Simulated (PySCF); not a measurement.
# C4H6ClN: runs on many settings, part 2 of 2

PySCF 2.14.0. Atoms count from 0.

### 6 J couplings: PBE0/3-21G

The job: settings as JSON, then the geometry in Å.

```
{"job": {"kind": "j", "xc": "PBE0", "basis": "3-21G", "scf": {"guess": "atom"}}, "charge": 0, "multiplicity": 1}
C     -2.417422    -0.162932     0.298643
C     -1.201990     0.096589    -0.175228
Cl    -0.847594     1.744986    -0.720352
N     -0.272343    -0.870246    -0.352005
C      0.985584    -0.799144    -0.276085
C      1.849565     0.350427     0.114207
H     -2.669147    -1.163769     0.597686
H     -3.155128     0.606886     0.420856
H      1.503644    -1.722831    -0.520587
H      1.315152     1.062121     0.737784
H      2.732040    -0.010470     0.637241
H      2.178838     0.867696    -0.788189
```

With the program's defaults for keys left out, this is: PBE0/3-21G indirect spin-spin coupling, non-relativistic, gas phase.

The log of the run:

```text
final grid: 99808 points
cycle   1  E = -666.9999995545  dE =  1.692e+00  |g| = 8.031e-01  |ddm| = 3.679e+00
cycle   2  E = -666.9344221276  dE =  6.558e-02  |g| = 9.205e-01  |ddm| = 1.790e+00
cycle   3  E = -667.1425803158  dE = -2.082e-01  |g| = 2.241e-01  |ddm| = 1.204e+00
cycle   4  E = -667.1552226184  dE = -1.264e-02  |g| = 4.036e-02  |ddm| = 2.552e-01
cycle   5  E = -667.1555359989  dE = -3.134e-04  |g| = 1.832e-02  |ddm| = 5.815e-02
cycle   6  E = -667.1556161066  dE = -8.011e-05  |g| = 6.506e-03  |ddm| = 2.700e-02
cycle   7  E = -667.1556267178  dE = -1.061e-05  |g| = 1.060e-03  |ddm| = 7.922e-03
cycle   8  E = -667.1556270353  dE = -3.175e-07  |g| = 3.020e-04  |ddm| = 1.764e-03
cycle   9  E = -667.1556270570  dE = -2.177e-08  |g| = 8.638e-05  |ddm| = 4.704e-04
cycle  10  E = -667.1556270595  dE = -2.479e-09  |g| = 1.593e-05  |ddm| = 1.457e-04
cycle  11  E = -667.1556270596  dE = -6.992e-11  |g| = 8.347e-06  |ddm| = 3.656e-05
converged SCF energy = -667.1556270596

Indirect spin-spin couplings (Hz)
  i      j    bonds     total        FC       PSO       DSO        SD
  0 C    1 C    1     79.722    85.132    -5.667     0.257         -
  0 C    3 N    2     -3.314    -4.130     0.160     0.006     0.650
  0 C    4 C    3     10.149     9.670     0.578    -0.100         -
  0 C    5 C    4     -0.911    -0.865     0.014    -0.060         -
  0 C    6 H    1    123.395   122.263     0.349     0.783         -
  0 C    7 H    1    121.862   120.635     0.428     0.799         -
  0 C    8 H    4     -3.178    -3.009     0.181    -0.350         -
  0 C    9 H    5      0.739     0.803     0.042    -0.105         -
  0 C   10 H    5      0.842     1.022     0.090    -0.269         -
  0 C   11 H    5      4.309     4.515     0.090    -0.296         -
  1 C    3 N    1     -2.485    -3.618     1.683    -0.141    -0.409
  1 C    4 C    2     -9.514    -9.228    -0.243    -0.042         -
  1 C    5 C    3      6.171     6.209    -0.057     0.019         -
  1 C    6 H    2     -4.813    -3.443    -1.119    -0.250         -
  1 C    7 H    2     -8.703    -7.412    -1.033    -0.258         -
  1 C    8 H    3     17.811    18.207     0.099    -0.495         -
  1 C    9 H    4     -0.918    -1.131    -0.126     0.340         -
  1 C   10 H    4     -1.002    -0.832     0.087    -0.257         -
  1 C   11 H    4     -5.531    -5.433    -0.018    -0.080         -
  3 N    4 C    1    -10.370   -14.162     5.376    -0.103    -1.481
  3 N    5 C    2      2.311     1.694     0.618     0.016    -0.017
  3 N    6 H    3     -2.457    -2.382     0.057    -0.050    -0.081
  3 N    7 H    3     -5.057    -5.265     0.028     0.192    -0.012
  3 N    8 H    2     -7.526    -8.683     1.130     0.114    -0.087
  3 N    9 H    3     -1.484    -1.880     0.342    -0.004     0.058
  3 N   10 H    3     -1.810    -2.174     0.159     0.172     0.033
  3 N   11 H    3     -3.343    -3.527     0.101     0.098    -0.015
  4 C    5 C    1     29.260    30.248    -1.209     0.222         -
  4 C    6 H    4     -2.895    -2.841     0.221    -0.274         -
  4 C    7 H    4     -1.725    -1.517     0.196    -0.404         -
  4 C    8 H    1    128.024   127.112    -0.120     1.032         -
  4 C    9 H    2     -6.325    -6.051    -0.213    -0.061         -
  4 C   10 H    2     -5.229    -4.959    -0.186    -0.084         -
  4 C   11 H    2     -9.567    -9.648     0.107    -0.026         -
  5 C    6 H    5      0.193     0.334     0.081    -0.222         -
  5 C    8 H    2      6.467     6.767    -0.033    -0.267         -
  5 C    9 H    1    103.531   101.582     1.100     0.849         -
  5 C   10 H    1    100.633    98.659     1.230     0.744         -
  5 C   11 H    1     99.463    97.418     1.244     0.801         -
  6 H    7 H    2     -7.800    -6.097     1.571    -3.274         -
  6 H    8 H    5      0.635     1.148     0.241    -0.754         -
  6 H    9 H    6     -0.808    -0.356     0.196    -0.648         -
  6 H   10 H    6     -0.844    -0.292     0.284    -0.835         -
  6 H   11 H    6     -2.717    -1.982     0.376    -1.112         -
  7 H    8 H    5      0.152     1.118     0.502    -1.468         -
  7 H    9 H    6     -0.765    -0.357     0.098    -0.506         -
  7 H   10 H    6     -0.828    -0.131     0.346    -1.043         -
  7 H   11 H    6     -2.655    -1.896     0.299    -1.058         -
  8 H    9 H    3      5.783     7.407     0.968    -2.592         -
  8 H   10 H    3      4.356     4.387     0.035    -0.066         -
  8 H   11 H    3      1.758     2.464     0.491    -1.196         -
  9 H   10 H    2    -12.596   -11.319     1.085    -2.362         -
  9 H   11 H    2    -16.847   -15.914     1.071    -2.004         -
 10 H   11 H    2    -17.658   -16.502     1.194    -2.351         -
```

Wall time 8 s (1 thread of Arm Neoverse V1, shared host); peak memory 0.43 GiB.

The basis is not made for couplings: without tight functions at the nuclei these values are rough.

In short: J(C4,H8) 128.0 Hz, J(C0,H6) 123.4 Hz, J(C0,H7) 121.9 Hz (means over like pairs).

### 7 Run by run: spin-spin couplings

Couplings (Hz), each a mean over the pairs like the one named, with basis size and wall time:

```tsv
run	C4–H8	C0–H6	C0–H7	C5–H9	C0–C1	C4–C5	C1–H8	functions	time
B97-2/Sadlej pVTZ	161.8	148.9	150.0	114.4	105.1	36.2	21.8	206	40 s
PBE0/3-21G	128.0	123.4	121.9	101.2	79.7	29.3	17.8	70	8 s
```

### 8 What came out

This closing draws on all 2 parts.

| quantity | value |
| --- | --- |
| 13C shifts against TMS (PBE0/pcSseg-1) | 168.3, 148.9, 119.2, 24.6 ppm |
| 1H shifts against TMS (PBE0/pcSseg-1, means over atoms taken as alike) | 7.58, 5.53, 5.38, 2.21 ppm |
| 35Cl shifts against HCl (PBE0/pcSseg-1) | 284 ppm |
| 15N shifts against NH3 (PBE0/pcSseg-1) | 373.9 ppm |
| lowest singlet (PBE0/def2-SVPD) | 4.12 eV (301 nm), f = 0.054 |
| brightest single state of those computed | state 6, 6.82 eV, f = 0.177 |
| lowest triplet | 2.90 eV |
| largest coupling of the table (B97-2/Sadlej pVTZ) | 1J(C,H) C4–H8, 161.8 Hz |
| range of J(C4,H8), mean over like pairs | 128.0 to 161.8 Hz |
| property runs in this session | 5, of which 0 failed and 1 gave unsound results |

What this shows: Single values in the summary come from the first sound run of each kind (PBE0/pcSseg-1; PBE0/def2-SVPD; B97-2/Sadlej pVTZ), which need not be the best level. At PBE0/pcSseg-1: The widest tensor belongs to N3: span 589 ppm, with a paramagnetic part of -437 ppm. The lowest singlet, at 4.12 eV, is HOMO→LUMO 0.76, HOMO−1→LUMO 0.21 and is bright; of the 6 states computed, the strongest absorption comes from state 6 at 6.82 eV (the last computed, so partners may be missing). The lowest triplet lies 1.22 eV below the lowest singlet (triplets in Tamm-Dancoff, singlets in full TDDFT). At PBE0/def2-SVPD, states above −ε(HOMO) (6.79 eV) lie where TDDFT describes them poorly and they hang on the basis; the brightest is among them. In the run at B97-2/Sadlej pVTZ, the largest coupling of the table is C4–H8, 161.8 Hz, of which the Fermi-contact term gives 161.5 Hz. Couplings across rotatable bonds belong to this one conformer; where others are populated, the observed values are averages. The coupling C4–H8, as a mean over pairs of its kind, runs from 128.0 Hz (PBE0/3-21G) to 161.8 Hz (B97-2/Sadlej pVTZ). Couplings from bases without tight functions are rough.
